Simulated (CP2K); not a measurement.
**CH3BO (SMILES [BH3-]C#[O+]): PBE/DZVP-MOLOPT-SR-GTH (core potential)**

What is the vertical ionisation energy of CH3BO at PBE/DZVP-MOLOPT-SR-GTH (core potential)? 

Program for the calculation: CP2K 2026.2.

1 further run of the same task is left out (set aside as unsound or not needed).

## 1. Starting point

CH3BO: 6 atoms, total charge 0, spin state singlet. SMILES: `[BH3-]C#[O+]`. The coordinates come from a PBE0-D4/def2-TZVP relaxation.

Bond lengths: B1–C2 1.512 Å, C2–O3 1.127 Å, B1–H4 1.209 Å, B1–H5 1.209 Å, B1–H6 1.209 Å. Angles: B1–C2–O3 179.9°, C2–B1–H4 104.6°, C2–B1–H5 104.5°, C2–B1–H6 104.5°, H4–B1–H5 113.9°, H4–B1–H6 113.9°, H5–B1–H6 113.9°.

## 2. A single-point energy at PBE/DZVP-MOLOPT-SR-GTH (core potential)

File qs.inp:

```
&global
   project_name qs
   run_type ENERGY
   print_level MEDIUM
&end global
&force_eval
   method QS
   &dft
      basis_set_file_name BASIS_MOLOPT
      potential_file_name GTH_POTENTIALS
      &qs
         method GPW
         eps_default 1.0E-10
      &end qs
      &mgrid
         cutoff 400
         rel_cutoff 50
         ngrids 4
      &end mgrid
      &poisson
         periodic NONE
         poisson_solver MULTIPOLE
      &end poisson
      &scf
         scf_guess ATOMIC
         eps_scf 1.0E-06
         max_scf 80
         added_mos 3
         &diagonalization
            algorithm STANDARD
         &end diagonalization
         &mixing
            method DIRECT_P_MIXING
            alpha 0.4
         &end mixing
      &end scf
      &xc
         &xc_functional PBE
         &end xc_functional
      &end xc
      &print
         &moments
            periodic F
            reference COM
            max_moment 1
         &end moments
         &mo ON
            energies T
            occupation_numbers T
            ndigits 6
            &each
               qs_scf 0
            &end each
            add_last NUMERIC
         &end mo
         &hirshfeld OFF
         &end hirshfeld
      &end print
   &end dft
   &subsys
      &cell
         abc 9.5 10 9.1
         periodic NONE
      &end cell
      &coord
         B     -0.275160     0.419730    -0.199910
         C      0.494180    -0.755680     0.359250
         O      1.068320    -1.631140     0.776320
         H     -1.437140     0.121710    -0.050320
         H      0.069540     0.485120    -1.356800
         H      0.080260     1.360240     0.471460
      &end coord
      &topology
         &center_coordinates
         &end center_coordinates
      &end topology
      &kind B
         basis_set DZVP-MOLOPT-SR-GTH-q3
         potential GTH-PBE-q3
      &end kind
      &kind C
         basis_set DZVP-MOLOPT-SR-GTH-q4
         potential GTH-PBE-q4
      &end kind
      &kind O
         basis_set DZVP-MOLOPT-SR-GTH-q6
         potential GTH-PBE-q6
      &end kind
      &kind H
         basis_set DZVP-MOLOPT-SR-GTH-q1
         potential GTH-PBE-q1
      &end kind
   &end subsys
&end force_eval
```

On the command line:

```bash
OMP_NUM_THREADS=1 cp2k.psmp qs.inp > qs.out
```

Standard output:

```text
CP2K| version string:                                       CP2K version 2026.2
[...]
 GLOBAL| Method name                                                        CP2K
[...]
 GLOBAL| Run type                                                         ENERGY
[...]
 DFT| Spin restricted Kohn-Sham (RKS) calculation                            RKS
 DFT| Multiplicity                                                             1
[...]
 DFT| Charge                                                                   0
[...]
 FUNCTIONAL| PBE:
 QS| Method:                                                                 GPW
[...]
 QS| Density cutoff [a.u.]:                                                200.0
[...]
 QS| Relative density cutoff [a.u.]:                                        25.0
[...]
                             - Atoms:                                          6
[...]
                             - Spherical basis functions:                     54
[...]
 Number of electrons:                                                         16
[...]
     1 P_Mix/Diag. 0.40E+00    1.0     1.38567894       -25.6698067447 -2.57E+01
[...]
    12 DIIS/Diag.  0.14E-05    1.1     0.00000078       -26.2861293774 -1.05E-09
  *** SCF run converged in    12 steps ***
[...]
  Overlap energy of the core charge distribution:               0.00000770077213
  Self energy of the core charge distribution:                -65.15207586606728
  Core Hamiltonian energy:                                     19.39389607862736
  Hartree energy:                                              26.73629680673852
  Exchange-correlation energy:                                 -7.26425409744541
  Total energy:                                               -26.28612937737468
[...]
                     Mulliken Population Analysis
 #  Atom  Element  Kind  Atomic population                           Net charge
       1     B        1          3.656644                             -0.656644
       2     C        2          3.564800                              0.435200
       3     O        3          6.093315                             -0.093315
       4     H        4          0.895077                              0.104923
       5     H        4          0.895054                              0.104946
       6     H        4          0.895109                              0.104891
 # Total charge                             16.000000                 -0.000000
[...]
  Dipole moment [Debye]
    X=  0.5809119E+00 Y= -0.8899064E+00 Z=  0.4215743E+00  Total=      1.1432921
 ENERGY| Total FORCE_EVAL ( QS ) energy [hartree]            -26.286129377374678
[...]
```

It took 14 s on 1 thread of Arm Neoverse V1, shared host; peak memory 0.75 GiB.

## 3. The doublet cation at the same level

File mol.inp:

```
&GLOBAL
  PROJECT_NAME mol
  RUN_TYPE ENERGY
  PRINT_LEVEL MEDIUM
&END GLOBAL

&FORCE_EVAL
  METHOD QUICKSTEP
  &DFT
    BASIS_SET_FILE_NAME BASIS_MOLOPT
    POTENTIAL_FILE_NAME GTH_POTENTIALS
    CHARGE 1
    MULTIPLICITY 2
    UKS T
    &QS
      METHOD GPW
      EPS_DEFAULT 1.0E-10
    &END QS
    &MGRID
      CUTOFF 400
      REL_CUTOFF 50
      NGRIDS 4
    &END MGRID
    &POISSON
      PERIODIC NONE
      POISSON_SOLVER MULTIPOLE
    &END POISSON
    &SCF
      SCF_GUESS ATOMIC
      EPS_SCF 1.0E-06
      MAX_SCF 50
      &OT ON
        MINIMIZER DIIS
        PRECONDITIONER FULL_SINGLE_INVERSE
      &END OT
      &OUTER_SCF
        EPS_SCF 1.0E-06
        MAX_SCF 8
      &END OUTER_SCF
    &END SCF
    &XC
      &XC_FUNCTIONAL PBE
      &END XC_FUNCTIONAL
    &END XC
    &PRINT
      &MOMENTS
        PERIODIC F
        REFERENCE COM
        MAX_MOMENT 1
      &END MOMENTS
      &MO_CUBES
        NLUMO 5
        NHOMO -1
        WRITE_CUBE F
      &END MO_CUBES
      &HIRSHFELD OFF
      &END HIRSHFELD
    &END PRINT
  &END DFT
  &SUBSYS
    &CELL
      ABC [angstrom] 9.5 10 9.1
      PERIODIC NONE
    &END CELL
    &COORD
      B     -0.275160     0.419730    -0.199910
      C      0.494180    -0.755680     0.359250
      O      1.068320    -1.631140     0.776320
      H     -1.437140     0.121710    -0.050320
      H      0.069540     0.485120    -1.356800
      H      0.080260     1.360240     0.471460
    &END COORD
    &TOPOLOGY
      &CENTER_COORDINATES
      &END CENTER_COORDINATES
    &END TOPOLOGY
    &KIND B
      BASIS_SET DZVP-MOLOPT-SR-GTH-q3
      POTENTIAL GTH-PBE-q3
    &END KIND
    &KIND C
      BASIS_SET DZVP-MOLOPT-SR-GTH-q4
      POTENTIAL GTH-PBE-q4
    &END KIND
    &KIND O
      BASIS_SET DZVP-MOLOPT-SR-GTH-q6
      POTENTIAL GTH-PBE-q6
    &END KIND
    &KIND H
      BASIS_SET DZVP-MOLOPT-SR-GTH-q1
      POTENTIAL GTH-PBE-q1
    &END KIND
  &END SUBSYS
&END FORCE_EVAL
```

On the command line:

```bash
OMP_NUM_THREADS=1 cp2k.psmp mol.inp > mol.out
```

Standard output:

```text
CP2K| version string:                                       CP2K version 2026.2
[...]
 GLOBAL| Method name                                                        CP2K
[...]
 GLOBAL| Run type                                                         ENERGY
[...]
 DFT| Spin unrestricted (spin-polarized) Kohn-Sham calculation               UKS
 DFT| Multiplicity                                                             2
[...]
 DFT| Charge                                                                   1
[...]
 FUNCTIONAL| PBE:
 QS| Method:                                                                 GPW
[...]
 QS| Density cutoff [a.u.]:                                                200.0
[...]
 QS| Relative density cutoff [a.u.]:                                        25.0
[...]
                             - Atoms:                                          6
[...]
                             - Spherical basis functions:                     54
[...]
 Number of electrons:                                                          8
[...]
     1 OT DIIS     0.80E-01    1.7     0.12407690       -24.1456216538 -2.41E+01
[...]
    48 OT DIIS     0.80E-01    1.8     0.00000090       -25.8455250936 -1.15E-09
  *** SCF run converged in    48 steps ***
[...]
  Overlap energy of the core charge distribution:               0.00000770077213
  Self energy of the core charge distribution:                -65.15207586606728
  Core Hamiltonian energy:                                     19.06341857288698
  Hartree energy:                                              27.17132962956439
  Exchange-correlation energy:                                 -6.92820513075466
  Total energy:                                               -25.84552509359845
[...]
                     Mulliken Population Analysis
 #  Atom  Element  Kind  Atomic population (alpha,beta) Net charge  Spin moment
       1     B        1         1.730112     1.355688    -0.085800     0.374424
       2     C        2         1.736746     1.768699     0.494555    -0.031953
       3     O        3         3.015744     2.902766     0.081490     0.112978
       4     H        4         0.559495     0.239987     0.200517     0.319508
       5     H        4         0.478691     0.366857     0.154452     0.111833
       6     H        4         0.479212     0.366002     0.154785     0.113210
 # Total charge and spin        8.000000     7.000000     1.000000     1.000000
[...]
  Dipole moment [Debye]
    X= -0.2169527E+01 Y=  0.2598938E+01 Z= -0.1238161E+01  Total=      3.6047704
[...]
 HOMO - LUMO gap [eV] :    0.213947
 ENERGY| Total FORCE_EVAL ( QS ) energy [hartree]            -25.845525093598447
[...]
```

It took 87 s on 1 thread of Arm Neoverse V1, shared host; peak memory 0.95 GiB.

## 4. Outcome

Level: PBE/DZVP-MOLOPT-SR-GTH (core potential).

| quantity | value |
| --- | --- |
| singlet CH3BO: total energy | -26.28613 Eh |
| singlet CH3BO: dipole moment | 1.14 D |
| singlet CH3BO: HOMO energy | -8.23 eV |
| singlet CH3BO: LUMO energy | -2.33 eV |
| singlet CH3BO: HOMO–LUMO gap | 5.90 eV |
| doublet cation: total energy | -25.84553 Eh |
| doublet cation: HOMO energy (highest over α and β) | -15.89 eV |
| doublet cation: LUMO energy (lowest over α and β) | -15.67 eV |
| doublet cation: ⟨S²⟩ | 0.756 |
| vertical ionisation energy (to the doublet cation) | 11.989 eV |

Removing an electron at fixed nuclei costs 11.99 eV (276 kcal/mol). −ε(HOMO) before ionisation, 8.23 eV, is 3.76 eV below this ionisation energy.
